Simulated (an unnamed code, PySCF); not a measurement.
Species: CH3BClO, net charge 0, doublet state. It need not be the lowest isomer of its formula. SMILES: Cl[B]OC
Geometry from a B3LYP-D3(BJ)/def2-TZVP (unnamed code) optimisation:
```xyz
7

B      0.5015     0.2234    -0.7932
Cl     1.2296    -0.5291     0.6348
O     -0.7641     0.5583    -0.9445
C     -1.8321     0.3907     0.0071
H     -1.4679    -0.0777     0.9200
H     -2.5963    -0.2298    -0.4567
H     -2.2413     1.3751     0.2252
```
Charge 0, spin multiplicity 2.


Quantity: enthalpy of formation at 298 K (from the atomisation energy, B3LYP-D3(BJ)/def2-TZVP harmonic zero-point and thermal terms from the unnamed code, and the atoms' enthalpies of formation in the G2/97 table, which holds older values for B and Si; no spin-orbit terms, and no core term in the frozen-core levels), in kcal/mol. Valence correlation only, unless marked. Open shells are spin-unrestricted. No spin-orbit coupling. No relativistic terms. The coupled-cluster limit lacks core correlation, which all-electron functionals hold. Basis-set limits of correlation are two-point, X^-3; Hartree-Fock from the larger set. [CCSD(T)-MP2]/basis is that difference in the basis named.

```json
[
 {"level": "HF-D4/def2-TZVPD", "program": "PySCF + dftd4", "enthalpy of formation at 298 K (kcal/mol)": "103.1"},
 {"level": "revPBE-D3(BJ)/def2-TZVPD", "program": "unnamed code + dftd3", "enthalpy of formation at 298 K (kcal/mol)": "-48.3"},
 {"level": "r2SCAN-D3(BJ)/def2-TZVPD", "program": "unnamed code + dftd3", "enthalpy of formation at 298 K (kcal/mol)": "-57.7"},
 {"level": "B97M-V/def2-TZVPD", "program": "unnamed code", "enthalpy of formation at 298 K (kcal/mol)": "-51.3"},
 {"level": "r2SCAN0/def2-TZVPD", "program": "unnamed code", "enthalpy of formation at 298 K (kcal/mol)": "-44.3"},
 {"level": "M06-2X/def2-TZVPD", "program": "PySCF", "enthalpy of formation at 298 K (kcal/mol)": "-53.9"},
 {"level": "RI-MP2/CBS(cc-pV(T+d)Z,cc-pV(Q+d)Z)+[CCSD(T)-MP2]/cc-pV(T+d)Z", "program": "unnamed code", "enthalpy of formation at 298 K (kcal/mol)": "-45.8"}
]
```
